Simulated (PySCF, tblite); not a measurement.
# C₆H₁₀: protonation, NMR shifts

What do calculations give for the protonation, NMR shifts of C₆H₁₀ (`C=C(C)C1CC1`)?

Computed with tblite 0.8.0 and PySCF 2.14.0 and routines of our own; the level stands in each step. Atoms count from 0.

## (1) The starting structure

16 atoms, charge 0, multiplicity 1; geometry from: start built from the parent or by distance geometry.

## (2) Optimising the geometry with GFN2-xTB

Job settings and geometry (Å):

```
{"job": {"kind": "relax", "xc": "GFN2-xTB", "basis": "xTB"}, "charge": 0, "multiplicity": 1}
C     -1.373800     1.201600     0.626200
C     -0.811500     0.164800     0.013600
C     -1.478100    -1.188700     0.001000
C      0.492500     0.250800    -0.682800
C      1.685600     0.829400     0.051700
C      1.623500    -0.644900    -0.221700
H     -0.914100     2.189400     0.630700
H     -2.344200     1.132300     1.124300
H     -1.579100    -1.537400    -1.037100
H     -2.513500    -1.138200     0.428000
H     -0.935800    -1.929100     0.559600
H      0.400600     0.416700    -1.729300
H      2.365400     1.428900    -0.534600
H      1.594600     1.168100     1.057000
H      1.492400    -1.275100     0.645500
H      2.280300    -1.050600    -0.955000
```

Launch:

```sh
OMP_NUM_THREADS=1 python redox_run.py task.json out
```

One launch serves the whole session: the jobs run in the order shown.

What it wrote:

```text
step      E/eV     max force
  0    -486.75267    1.531
  1    -486.81553    0.546
  2    -486.82731    0.250
  3    -486.83282    0.179
  4    -486.83574    0.145
  5    -486.83755    0.134
  6    -486.83845    0.064
  7    -486.83892    0.053
  8    -486.83936    0.044
  9    -486.83975    0.047
 10    -486.84008    0.068
 11    -486.84036    0.070
 12    -486.84063    0.048
 13    -486.84088    0.037
 14    -486.84108    0.030
 15    -486.84122    0.034
 16    -486.84135    0.028
 17    -486.84149    0.031
 18    -486.84162    0.027
 19    -486.84173    0.027
 20    -486.84184    0.027
 21    -486.84193    0.024
 22    -486.84204    0.030
 23    -486.84217    0.029
 24    -486.84234    0.033
 25    -486.84255    0.039
 26    -486.84280    0.040
 27    -486.84311    0.050
 28    -486.84351    0.058
 29    -486.84402    0.069
 30    -486.84461    0.068
 31    -486.84524    0.067
 32    -486.84585    0.057
 33    -486.84641    0.044
 34    -486.84695    0.049
 35    -486.84754    0.067
 36    -486.84827    0.082
 37    -486.84916    0.081
 38    -486.85007    0.076
 39    -486.85091    0.070
 40    -486.85172    0.073
 41    -486.85261    0.101
 42    -486.85350    0.077
 43    -486.85405    0.130
 44    -486.85487    0.049
 45    -486.85535    0.060
 46    -486.85576    0.073
 47    -486.85617    0.053
 48    -486.85660    0.046
 49    -486.85701    0.056
 50    -486.85744    0.075
 51    -486.85801    0.089
 52    -486.85868    0.073
 53    -486.85923    0.056
 54    -486.85952    0.050
 55    -486.85982    0.074
 56    -486.86010    0.059
 57    -486.86113    0.057
 58    -486.86147    0.055
 59    -486.86185    0.054
 60    -486.86204    0.043
 61    -486.86228    0.033
 62    -486.86247    0.050
 63    -486.86262    0.038
 64    -486.86275    0.025
 65    -486.86283    0.026
 66    -486.86292    0.029
 67    -486.86299    0.034
 68    -486.86308    0.031
 69    -486.86317    0.022
 70    -486.86325    0.017
 71    -486.86331    0.017
 72    -486.86338    0.021
 73    -486.86348    0.035
 74    -486.86364    0.038
 75    -486.86374    0.048
 76    -486.86405    0.038
 77    -486.86442    0.045
 78    -486.86393    0.153
 79    -486.86515    0.062
 80    -486.86572    0.050
 81    -486.85311    0.408
 82    -486.86625    0.043
 83    -486.86664    0.043
 84    -486.85711    0.359
 85    -486.86745    0.046
 86    -486.86805    0.057
 87    -486.85853    0.349
 88    -486.86893    0.063
 89    -486.86956    0.070
 90    -486.86068    0.338
 91    -486.87054    0.072
 92    -486.87119    0.075
 93    -486.86777    0.260
 94    -486.87251    0.075
 95    -486.87321    0.077
 96    -486.87291    0.201
 97    -486.87507    0.077
 98    -486.87585    0.074
 99    -486.87776    0.183
100    -486.87966    0.068
101    -486.88075    0.060
102    -486.88142    0.171
103    -486.88285    0.070
104    -486.88340    0.066
105    -486.88412    0.086
106    -486.88474    0.062
107    -486.88503    0.061
108    -486.88543    0.049
109    -486.88594    0.059
110    -486.88632    0.071
111    -486.88688    0.077
112    -486.88797    0.064
113    -486.88829    0.070
114    -486.88867    0.061
115    -486.88902    0.052
116    -486.88954    0.063
117    -486.88997    0.044
118    -486.89047    0.074
119    -486.89081    0.042
120    -486.89113    0.045
121    -486.89153    0.052
122    -486.89200    0.055
123    -486.89246    0.053
124    -486.89287    0.053
125    -486.89332    0.057
126    -486.89393    0.059
127    -486.89468    0.060
128    -486.89535    0.051
129    -486.89577    0.036
130    -486.89602    0.039
131    -486.89624    0.042
132    -486.89651    0.040
133    -486.89692    0.038
134    -486.89746    0.065
135    -486.89796    0.073
136    -486.89849    0.054
137    -486.89891    0.039
138    -486.89919    0.045
139    -486.89939    0.048
140    -486.89955    0.037
141    -486.89969    0.025
142    -486.89980    0.022
143    -486.89988    0.025
144    -486.89996    0.021
145    -486.90001    0.015
146    -486.90005    0.013
147    -486.90009    0.016
148    -486.90012    0.013
149    -486.90013    0.007
```

Relaxation path: (not every step is listed)

| step | energy from step 0 (eV) | largest force (eV/Å) |
| --- | --- | --- |
| 0 | 0.0000 | 1.5308 |
| 1 | -0.0629 | 0.5461 |
| 2 | -0.0746 | 0.2496 |
| 3 | -0.0802 | 0.1788 |
| 4 | -0.0831 | 0.1455 |
| 5 | -0.0849 | 0.1336 |
| 6 | -0.0858 | 0.0645 |
| 7 | -0.0862 | 0.0526 |
| 8 | -0.0867 | 0.0444 |
| 21 | -0.0893 | 0.0241 |
| 34 | -0.0943 | 0.0495 |
| 47 | -0.1035 | 0.0534 |
| 60 | -0.1094 | 0.0432 |
| 73 | -0.1108 | 0.0345 |
| 86 | -0.1154 | 0.0568 |
| 99 | -0.1251 | 0.1832 |
| 112 | -0.1353 | 0.0637 |
| 125 | -0.1406 | 0.0572 |
| 138 | -0.1465 | 0.0453 |
| 144 | -0.1473 | 0.0206 |
| 145 | -0.1473 | 0.0152 |
| 146 | -0.1474 | 0.0131 |
| 147 | -0.1474 | 0.0163 |
| 148 | -0.1474 | 0.0132 |
| 149 | -0.1475 | 0.0073 |

Close pairs (by a distance rule), those that changed most:

| bond | before (Å) | after (Å) | change (Å) |
| --- | --- | --- | --- |
| C2–H9 | 1.121 | 1.087 | -0.034 |
| C3–H11 | 1.064 | 1.084 | +0.020 |
| C0–H7 | 1.093 | 1.076 | -0.017 |
| C2–H10 | 1.074 | 1.090 | +0.015 |
| C5–H15 | 1.065 | 1.080 | +0.015 |
| C4–H13 | 1.065 | 1.079 | +0.014 |
| C0–H6 | 1.090 | 1.076 | -0.013 |
| C2–H8 | 1.100 | 1.090 | -0.010 |

The end geometry stands in the next job.

## (3) Harmonic vibrations with GFN2-xTB

Job settings and geometry (Å):

```
{"job": {"kind": "ir", "xc": "GFN2-xTB", "basis": "xTB"}, "charge": 0, "multiplicity": 1}
C     -1.015462     0.637718     1.212664
C     -0.761150    -0.108375     0.146395
C     -1.826599    -0.932445    -0.514441
C      0.575317    -0.203773    -0.489357
C      1.497455     0.986571    -0.549882
C      1.836108    -0.165204     0.334760
H     -0.261740     1.233279     1.697913
H     -1.999231     0.681327     1.647156
H     -1.946855    -0.627560    -1.553787
H     -2.780206    -0.822088    -0.005165
H     -1.545336    -1.985353    -0.507415
H      0.594973    -0.859884    -1.351630
H      2.076292     1.135616    -1.449108
H      1.159409     1.903248    -0.092008
H      1.732022    -0.039871     1.401292
H      2.649805    -0.815318     0.049790
```

What it wrote:

```text
mode    cm-1     km/mol
  1      66.0      0.30
  2     154.8      0.37
  3     246.6      0.07
  4     260.5      0.16
  5     372.3      0.48
  6     479.8      0.39
  7     523.3      0.75
  8     711.9      0.35
  9     774.5      0.48
 10     815.9      0.81
 11     863.1      2.61
 12     880.2     20.35
 13     952.9      0.11
 14     958.3      5.36
 15     997.9      7.62
 16    1030.5      5.87
 17    1045.2      2.07
 18    1067.5      1.26
 19    1068.8      3.93
 20    1091.8      2.99
 21    1102.2      0.12
 22    1158.8      0.01
 23    1230.2     22.37
 24    1269.9      1.55
 25    1386.8      1.88
 26    1403.0      9.12
 27    1427.7      4.59
 28    1437.4      0.04
 29    1482.4      4.67
 30    1487.9      0.32
 31    1489.8      3.97
 32    1717.8     24.35
 33    2999.1     31.61
 34    3012.3     21.61
 35    3041.7     29.95
 36    3047.6     31.60
 37    3083.4     24.90
 38    3086.2     23.79
 39    3096.5     16.91
 40    3110.0      1.82
 41    3112.0     81.46
 42    3129.9     51.69
ZPE 368.894  H(298)-E 389.209  G(298)-E 290.022 kJ/mol  S 332.68 J/(mol K)
```

Which atoms move in the most intense modes:

| cm⁻¹ | km/mol | atoms |
| --- | --- | --- |
| 1718 | 24.4 | C1 55 %, C0 37 % |
| 2999 | 31.6 | H10 47 %, H8 44 % |
| 3042 | 29.9 | H11 85 % |
| 3048 | 31.6 | H9 88 % |
| 3083 | 24.9 | H15 51 %, H12 42 % |
| 3086 | 23.8 | H12 38 %, H15 30 %, H13 15 %, H14 12 % |
| 3112 | 81.5 | H7 23 %, H14 22 %, H13 20 %, H6 12 % |
| 3130 | 51.7 | H6 47 %, H7 42 % |

## (4) Optimising the geometry at PBE0-D3(BJ)/def2-SVP

Settings changed since step 3:

```diff
@@ -1,2 +1,2 @@
-{"job": {"kind": "ir", "xc": "GFN2-xTB", "basis": "xTB"}, "charge": 0, "multiplicity": 1}
+{"job": {"xc": "PBE0", "basis": "def2-SVP", "d3": "d3bj", "grid": 1, "kind": "geom"}, "charge": 0, "multiplicity": 1}
 C     -1.015462     0.637718     1.212664
```

What it wrote:

```text
step   0  E = -234.16165070  max force = 0.011384
step   1  E = -234.16338538  max force = 0.002151
step   2  E = -234.16340037  max force = 0.000118
optimisation converged
```

It took 18 s on 1 thread of Arm Neoverse V2, shared host; peak memory 0.58 GiB.

Step by step:

| step | energy from step 0 (eV) | largest force component (eV/Å) |
| --- | --- | --- |
| 0 | 0.0000 | 0.5854 |
| 1 | -0.0472 | 0.1106 |
| 2 | -0.0476 | 0.0061 |

Close pairs (by a distance rule), those that changed most:

| bond | before (Å) | after (Å) | change (Å) |
| --- | --- | --- | --- |
| C0–H6 | 1.076 | 1.094 | +0.018 |
| C0–H7 | 1.076 | 1.093 | +0.016 |
| C5–H14 | 1.079 | 1.094 | +0.015 |
| C4–H13 | 1.079 | 1.094 | +0.015 |
| C4–H12 | 1.080 | 1.093 | +0.014 |
| C5–H15 | 1.080 | 1.093 | +0.014 |
| C2–H10 | 1.090 | 1.103 | +0.014 |
| C2–H8 | 1.090 | 1.103 | +0.014 |

The end geometry stands in the next job.

| at the end point | value |
| --- | --- |
| point group (found at 0.08 Å tolerance) | Cs |
| rotational constants (GHz, main isotopes) | 6.609, 2.571, 2.194 |
| dipole moment (D) | 0.68 |

## (5) Harmonic vibrations (C6H10): PBE0-D3(BJ)/def2-SVP

Job settings and geometry (Å):

```
{"job": {"xc": "PBE0", "basis": "def2-SVP", "d3": "d3bj", "grid": 2, "kind": "hessian"}, "charge": 0, "multiplicity": 1}
C     -1.016897     0.644217     1.226120
C     -0.763493    -0.108259     0.147342
C     -1.832630    -0.927168    -0.512370
C      0.582584    -0.203503    -0.490788
C      1.507989     0.986157    -0.551746
C      1.845894    -0.165149     0.332503
H     -0.243300     1.244941     1.713820
H     -2.018011     0.684926     1.662288
H     -1.957020    -0.630409    -1.567714
H     -2.802200    -0.821121    -0.006642
H     -1.558746    -1.995990    -0.517187
H      0.611188    -0.864764    -1.362154
H      2.091939     1.135634    -1.463975
H      1.147059     1.908577    -0.088214
H      1.720916    -0.044893     1.412278
H      2.667340    -0.825724     0.042038
```

What it wrote:

```text
coarse grid: 12720 points
cycle   1  E = -234.0880921517  dE =  6.015e-01  |g| = 3.586e-01  |ddm| = 4.016e+00
cycle   2  E = -234.0886823423  dE = -5.902e-04  |g| = 3.708e-01  |ddm| = 8.633e-01
cycle   3  E = -234.1262879838  dE = -3.761e-02  |g| = 2.566e-02  |ddm| = 4.597e-01
cycle   4  E = -234.1262919717  dE = -3.988e-06  |g| = 2.516e-02  |ddm| = 5.437e-02
cycle   5  E = -234.1264540567  dE = -1.621e-04  |g| = 4.940e-03  |ddm| = 2.944e-02
cycle   6  E = -234.1264595703  dE = -5.514e-06  |g| = 1.520e-03  |ddm| = 6.950e-03
final grid: 120968 points
cycle   7  E = -234.1633845435  dE = -3.387e-05  |g| = 8.114e-03  |ddm| = 3.445e-02
cycle   8  E = -234.1633776654  dE =  6.878e-06  |g| = 9.628e-03  |ddm| = 2.013e-02
cycle   9  E = -234.1634025247  dE = -2.486e-05  |g| = 1.440e-03  |ddm| = 1.181e-02
cycle  10  E = -234.1634030534  dE = -5.287e-07  |g| = 2.315e-04  |ddm| = 1.577e-03
cycle  11  E = -234.1634030661  dE = -1.267e-08  |g| = 7.222e-05  |ddm| = 3.325e-04
cycle  12  E = -234.1634030673  dE = -1.252e-09  |g| = 1.800e-05  |ddm| = 9.485e-05
cycle  13  E = -234.1634030674  dE = -8.504e-11  |g| = 2.123e-06  |ddm| = 2.472e-05
converged SCF energy = -234.1634030674

mode    cm-1
  1     -35.0
  2     205.8
  3     248.9
  4     277.3
  5     373.5
  6     493.2
  7     541.8
  8     721.9
  9     750.1
 10     803.0
 11     828.6
 12     892.6
 13     943.1
 14     943.1
 15     977.5
 16    1015.1
 17    1054.2
 18    1057.0
 19    1068.1
 20    1113.6
 21    1121.5
 22    1188.0
 23    1240.5
 24    1256.4
 25    1381.2
 26    1418.6
 27    1430.3
 28    1433.5
 29    1448.4
 30    1462.1
 31    1504.6
 32    1741.2
 33    3041.1
 34    3117.1
 35    3146.2
 36    3150.2
 37    3161.9
 38    3165.8
 39    3176.6
 40    3242.3
 41    3252.9
 42    3258.7
ZPE 374.921  H(298)-E 395.104  G(298)-E 296.082 kJ/mol  S 332.12 J/(mol K)
```

It took 6.5 min on 1 thread of Arm Neoverse V2, shared host; peak memory 1.9 GiB.

Zero-point energy 374.92 kJ/mol (xTB gave 368.89). The log holds an imaginary mode, so this geometry is no minimum and the value is not that of one.

## (6) Single point (C₆H₁₀): wB97X-D3(BJ)/def2-TZVP

Geometry: PBE0-D3(BJ)/def2-SVP.

Settings changed since step 5:

```diff
@@ -1,2 +1,2 @@
-{"job": {"xc": "PBE0", "basis": "def2-SVP", "d3": "d3bj", "grid": 2, "kind": "hessian"}, "charge": 0, "multiplicity": 1}
+{"job": {"kind": "sp", "xc": "wB97X", "basis": "def2-TZVP", "d3": "d3bj", "grid": 2}, "charge": 0, "multiplicity": 1}
 C     -1.016897     0.644217     1.226120
```

What it wrote:

```text
coarse grid: 12720 points
cycle   1  E = -234.8212583254  dE =  9.943e-01  |g| = 2.595e-01  |ddm| = 2.818e+00
cycle   2  E = -234.8386774887  dE = -1.742e-02  |g| = 1.342e-01  |ddm| = 3.761e-01
cycle   3  E = -234.8425749507  dE = -3.897e-03  |g| = 4.826e-02  |ddm| = 1.377e-01
cycle   4  E = -234.8431398206  dE = -5.649e-04  |g| = 1.625e-02  |ddm| = 6.259e-02
cycle   5  E = -234.8432064080  dE = -6.659e-05  |g| = 2.473e-03  |ddm| = 1.437e-02
cycle   6  E = -234.8432091329  dE = -2.725e-06  |g| = 5.574e-04  |ddm| = 7.119e-03
final grid: 120968 points
cycle   7  E = -234.8240942108  dE = -5.523e-05  |g| = 2.915e-03  |ddm| = 6.502e-02
cycle   8  E = -234.8240957661  dE = -1.555e-06  |g| = 1.800e-03  |ddm| = 9.797e-03
cycle   9  E = -234.8240965158  dE = -7.497e-07  |g| = 2.937e-04  |ddm| = 1.635e-03
cycle  10  E = -234.8240965404  dE = -2.459e-08  |g| = 1.646e-04  |ddm| = 1.000e-03
cycle  11  E = -234.8240965468  dE = -6.409e-09  |g| = 2.535e-05  |ddm| = 1.690e-04
converged SCF energy = -234.8240965468
```

Wall time 14 s (1 thread of Arm Neoverse V2, shared host); peak memory 1 GiB.

(Part 1 of 3 ends here.)
